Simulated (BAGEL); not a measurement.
# HF/3-21G (density fitting with cc-pvqz-jkfit) run of C6H10 (SMILES C#CC(C)(C)C)

What is the vertical ionisation energy of C6H10 at HF/3-21G (density fitting with cc-pvqz-jkfit)? 

Program for the calculation: BAGEL 1.2.2.

1 further run of the same task is left out (set aside as unsound or not needed). Runs told in other sessions of the task aren't counted.

## 1. The system as given

The species is C6H10 (16 atoms), meant as a singlet with charge 0. As SMILES, `C#CC(C)(C)C`. The coordinates come from a PBE0-D4/def2-TZVP relaxation.

Bond lengths: C1–C2 1.201 Å, C2–C3 1.463 Å, C3–C4 1.532 Å, C3–C5 1.532 Å, C3–C6 1.532 Å, C1–H7 1.064 Å, C4–H8 1.093 Å, C4–H9 1.092 Å, C4–H10 1.092 Å, C5–H11 1.092 Å, C5–H12 1.093 Å, C5–H13 1.092 Å, C6–H14 1.092 Å, C6–H15 1.093 Å, C6–H16 1.092 Å. Some angles: C1–C2–C3 180.0°, C2–C3–C4 109.1°, C2–C3–C5 109.2°, C2–C3–C6 109.2°, C4–C3–C5 109.8°, C4–C3–C6 109.8°, C5–C3–C6 109.8°, C2–C1–H7 180.0°, C3–C4–H8 109.8°, C3–C4–H9 110.9°.

## 2. The energy at HF/3-21G (density fitting with cc-pvqz-jkfit)

File input.json:

```json
{ "bagel" : [

{
  "title" : "molecule",
  "basis" : "3-21g",
  "df_basis" : "cc-pvqz-jkfit",
  "angstrom" : "true",
  "geometry" : [
    { "atom" : "C", "xyz" : [       0.396240,       1.604510,      -2.037340 ] },
    { "atom" : "C", "xyz" : [       0.214510,       0.869470,      -1.104970 ] },
    { "atom" : "C", "xyz" : [      -0.006300,      -0.025180,       0.031540 ] },
    { "atom" : "C", "xyz" : [       0.665170,       0.566760,       1.274710 ] },
    { "atom" : "C", "xyz" : [       0.600540,      -1.396310,      -0.282170 ] },
    { "atom" : "C", "xyz" : [      -1.512090,      -0.168100,       0.274130 ] },
    { "atom" : "H", "xyz" : [       0.557260,       2.255720,      -2.863270 ] },
    { "atom" : "H", "xyz" : [       0.506810,      -0.093780,       2.131360 ] },
    { "atom" : "H", "xyz" : [       0.248720,       1.547370,       1.512350 ] },
    { "atom" : "H", "xyz" : [       1.739640,       0.680710,       1.119720 ] },
    { "atom" : "H", "xyz" : [       0.137440,      -1.833360,      -1.168750 ] },
    { "atom" : "H", "xyz" : [       0.441530,      -2.073540,       0.561230 ] },
    { "atom" : "H", "xyz" : [       1.673960,      -1.314840,      -0.462780 ] },
    { "atom" : "H", "xyz" : [      -2.009940,      -0.584870,      -0.603340 ] },
    { "atom" : "H", "xyz" : [      -1.689060,      -0.834960,       1.122200 ] },
    { "atom" : "H", "xyz" : [      -1.964410,       0.800390,       0.495360 ] }
  ]
},

{
  "title" : "hf"
},

{
  "title" : "print",
  "file" : "orbitals.molden",
  "orbitals" : "true"
}

]}
```

Launch:

```sh
$ BAGEL_NUM_THREADS=1 BAGEL input.json > input.out
```

Output:

```text
* using 1 threads per process

  ===============================================================
  ===============================================================

  *** Geometry ***

  { "atom" : "C", "xyz" : [      0.748785,      3.032084,     -3.850015 ] },
  { "atom" : "C", "xyz" : [      0.405365,      1.643060,     -2.088091 ] },
  { "atom" : "C", "xyz" : [     -0.011905,     -0.047583,      0.059602 ] },
  { "atom" : "C", "xyz" : [      1.256989,      1.071021,      2.408853 ] },
  { "atom" : "C", "xyz" : [      1.134856,     -2.638643,     -0.533224 ] },
  { "atom" : "C", "xyz" : [     -2.857436,     -0.317663,      0.518031 ] },
  { "atom" : "H", "xyz" : [      1.053069,      4.262693,     -5.410796 ] },
  { "atom" : "H", "xyz" : [      0.957732,     -0.177219,      4.027687 ] },
  { "atom" : "H", "xyz" : [      0.470013,      2.924106,      2.857927 ] },
  { "atom" : "H", "xyz" : [      3.287443,      1.286355,      2.115964 ] },
  { "atom" : "H", "xyz" : [      0.259724,     -3.464548,     -2.208617 ] },
  { "atom" : "H", "xyz" : [      0.834371,     -3.918423,      1.060571 ] },
  { "atom" : "H", "xyz" : [      3.163326,     -2.484687,     -0.874527 ] },
  { "atom" : "H", "xyz" : [     -3.798236,     -1.105244,     -1.140147 ] },
  { "atom" : "H", "xyz" : [     -3.191861,     -1.577846,      2.120651 ] },
  { "atom" : "H", "xyz" : [     -3.712197,      1.512518,      0.936095 ] },

  Number of auxiliary basis functions:     1146

  Since a DF basis is specified, we compute 2- and 3-index integrals:
    o Being stored without compression. Storage requirement is 0.050 GB

  Number of basis functions:       74
  Number of electrons      :       46

    * METHOD: MOLECULE                             1.71

  *** RHF ***

  === Nuclear Repulsion ===
   227.3798186633

      * DIIS with orbital gradients will be used.

  === RHF iteration (3-21g) ===
      0       -231.57198282          0.01513004           0.21
      1       -231.67883319          0.00373157           0.21
      2       -231.68646643          0.00121015           0.21
      3       -231.68717905          0.00016719           0.21
      4       -231.68719307          0.00007263           0.21
      5       -231.68719526          0.00001836           0.21
      6       -231.68719543          0.00000478           0.21
      7       -231.68719544          0.00000087           0.21
      8       -231.68719544          0.00000028           0.21
      9       -231.68719544          0.00000009           0.21
     10       -231.68719544          0.00000003           0.21
     11       -231.68719544          0.00000001           0.21
     12       -231.68719544          0.00000000           0.21
    * SCF iteration converged.

    * Permanent dipole moment:
           (    0.037277,     0.151505,    -0.192979) a.u.

    * METHOD: HF                                   3.10

    * METHOD: PRINT                                0.02

  ===============================================================
```

Wall time 5.1 s (1 thread of Arm Neoverse V1, shared host); peak memory 0.23 GiB.

## 3. The doublet cation

File input.json:

```json
{ "bagel": [

{
  "title": "molecule",
  "basis": "3-21g",
  "df_basis": "cc-pvqz-jkfit",
  "angstrom": true,
  "geometry": [
    { "atom": "C", "xyz": [    0.396240,    1.604510,   -2.037340 ] },
    { "atom": "C", "xyz": [    0.214510,    0.869470,   -1.104970 ] },
    { "atom": "C", "xyz": [   -0.006300,   -0.025180,    0.031540 ] },
    { "atom": "C", "xyz": [    0.665170,    0.566760,    1.274710 ] },
    { "atom": "C", "xyz": [    0.600540,   -1.396310,   -0.282170 ] },
    { "atom": "C", "xyz": [   -1.512090,   -0.168100,    0.274130 ] },
    { "atom": "H", "xyz": [    0.557260,    2.255720,   -2.863270 ] },
    { "atom": "H", "xyz": [    0.506810,   -0.093780,    2.131360 ] },
    { "atom": "H", "xyz": [    0.248720,    1.547370,    1.512350 ] },
    { "atom": "H", "xyz": [    1.739640,    0.680710,    1.119720 ] },
    { "atom": "H", "xyz": [    0.137440,   -1.833360,   -1.168750 ] },
    { "atom": "H", "xyz": [    0.441530,   -2.073540,    0.561230 ] },
    { "atom": "H", "xyz": [    1.673960,   -1.314840,   -0.462780 ] },
    { "atom": "H", "xyz": [   -2.009940,   -0.584870,   -0.603340 ] },
    { "atom": "H", "xyz": [   -1.689060,   -0.834960,    1.122200 ] },
    { "atom": "H", "xyz": [   -1.964410,    0.800390,    0.495360 ] }
  ]
},
{
  "title": "uhf",
  "charge": 1,
  "nopen": 1
},
{
  "title": "print",
  "file": "orbitals.molden",
  "orbitals": true
}

]}
```

Launch:

```sh
$ BAGEL_NUM_THREADS=1 BAGEL input.json > input.out
```

Output:

```text
* using 1 threads per process

  ===============================================================
  ===============================================================

  *** Geometry ***

  { "atom" : "C", "xyz" : [      0.748785,      3.032084,     -3.850015 ] },
  { "atom" : "C", "xyz" : [      0.405365,      1.643060,     -2.088091 ] },
  { "atom" : "C", "xyz" : [     -0.011905,     -0.047583,      0.059602 ] },
  { "atom" : "C", "xyz" : [      1.256989,      1.071021,      2.408853 ] },
  { "atom" : "C", "xyz" : [      1.134856,     -2.638643,     -0.533224 ] },
  { "atom" : "C", "xyz" : [     -2.857436,     -0.317663,      0.518031 ] },
  { "atom" : "H", "xyz" : [      1.053069,      4.262693,     -5.410796 ] },
  { "atom" : "H", "xyz" : [      0.957732,     -0.177219,      4.027687 ] },
  { "atom" : "H", "xyz" : [      0.470013,      2.924106,      2.857927 ] },
  { "atom" : "H", "xyz" : [      3.287443,      1.286355,      2.115964 ] },
  { "atom" : "H", "xyz" : [      0.259724,     -3.464548,     -2.208617 ] },
  { "atom" : "H", "xyz" : [      0.834371,     -3.918423,      1.060571 ] },
  { "atom" : "H", "xyz" : [      3.163326,     -2.484687,     -0.874527 ] },
  { "atom" : "H", "xyz" : [     -3.798236,     -1.105244,     -1.140147 ] },
  { "atom" : "H", "xyz" : [     -3.191861,     -1.577846,      2.120651 ] },
  { "atom" : "H", "xyz" : [     -3.712197,      1.512518,      0.936095 ] },

  Number of auxiliary basis functions:     1146

  Since a DF basis is specified, we compute 2- and 3-index integrals:
    o Being stored without compression. Storage requirement is 0.050 GB

  Number of basis functions:       74
  Number of electrons      :       46

    * METHOD: MOLECULE                             1.72

  *** Open-shell HF ***

  === Nuclear Repulsion ===
   227.3798186633

      * DIIS with orbital gradients will be used.

  === UHF iteration (3-21g) ===
      0       -231.24249043          0.02776176           0.43
      1       -231.34520467          0.00759038           0.42
      2       -231.35491205          0.00323222           0.42
      3       -231.35673435          0.00114860           0.42
      4       -231.35753013          0.00056825           0.41
      5       -231.35776467          0.00029728           0.42
      6       -231.35787801          0.00007494           0.42
      7       -231.35788849          0.00003703           0.42
      8       -231.35789337          0.00001861           0.42
      9       -231.35789828          0.00001267           0.42
     10       -231.35790093          0.00001147           0.42
     11       -231.35790660          0.00000915           0.42
     12       -231.35791114          0.00000559           0.42
     13       -231.35791187          0.00000357           0.42
     14       -231.35791196          0.00000158           0.42
     15       -231.35791197          0.00000067           0.42
     16       -231.35791197          0.00000027           0.42
     17       -231.35791197          0.00000018           0.42
     18       -231.35791197          0.00000014           0.42
     19       -231.35791197          0.00000011           0.42
     20       -231.35791197          0.00000010           0.42
     21       -231.35791197          0.00000008           0.42
     22       -231.35791197          0.00000006           0.42
     23       -231.35791197          0.00000004           0.42
     24       -231.35791197          0.00000003           0.41
     25       -231.35791197          0.00000003           0.42
     26       -231.35791197          0.00000003           0.42
     27       -231.35791197          0.00000003           0.42
     28       -231.35791197          0.00000003           0.42
     29       -231.35791197          0.00000003           0.42
     30       -231.35791197          0.00000003           0.42
     31       -231.35791197          0.00000003           0.42
     32       -231.35791197          0.00000003           0.42
     33       -231.35791197          0.00000003           0.42
     34       -231.35791197          0.00000003           0.42
     35       -231.35791197          0.00000003           0.42
     36       -231.35791197          0.00000003           0.42
     37       -231.35791197          0.00000003           0.42
     38       -231.35791197          0.00000003           0.42
     39       -231.35791197          0.00000003           0.42
     40       -231.35791197          0.00000003           0.42
     41       -231.35791197          0.00000003           0.42
     42       -231.35791197          0.00000003           0.42
     43       -231.35791197          0.00000003           0.42
     44       -231.35791197          0.00000003           0.42
     45       -231.35791198          0.00000011           0.42
     46       -231.35791197          0.00000008           0.42
     47       -231.35791198          0.00000018           0.41
     48       -231.35791197          0.00000009           0.42
     49       -231.35791197          0.00000004           0.41
     50       -231.35791198          0.00000002           0.41
     51       -231.35791198          0.00000007           0.42
     52       -231.35791198          0.00000002           0.41
     53       -231.35791198          0.00000004           0.41
     54       -231.35791198          0.00000015           0.41
     55       -231.35791198          0.00000002           0.41
     56       -231.35791198          0.00000005           0.41
     57       -231.35791198          0.00000001           0.41
     58       -231.35791198          0.00000001           0.41
     59       -231.35791198          0.00000001           0.42
    * SCF iteration converged.

    * S^2 (UHF) is 0.7565

    * Permanent dipole moment:
           (   -0.313701,    -1.189652,     1.423049) a.u.

    * METHOD: UHF                                 25.44

    * METHOD: PRINT                                0.02

  ===============================================================
```

Run time: 27 s. Hardware: 1 thread of Arm Neoverse V1, shared host; peak memory 0.23 GiB.

## 4. Summary of results

Level: HF/3-21G (density fitting with cc-pvqz-jkfit).

| quantity | value |
| --- | --- |
| singlet C6H10: total energy | -231.68720 Eh |
| singlet C6H10: dipole moment | 0.63 D |
| singlet C6H10: HOMO energy | -10.27 eV |
| singlet C6H10: LUMO energy | 6.30 eV |
| singlet C6H10: HOMO–LUMO gap | 16.58 eV |
| doublet cation: total energy | -231.35791 Eh |
| doublet cation: ⟨S²⟩ | 0.756 |
| vertical ionisation energy (to the doublet cation) | 8.960 eV |

What this shows: Removing an electron at fixed nuclei costs 8.96 eV (865 kJ/mol). −ε(HOMO) before ionisation, 10.27 eV, is 1.31 eV above this ionisation energy.
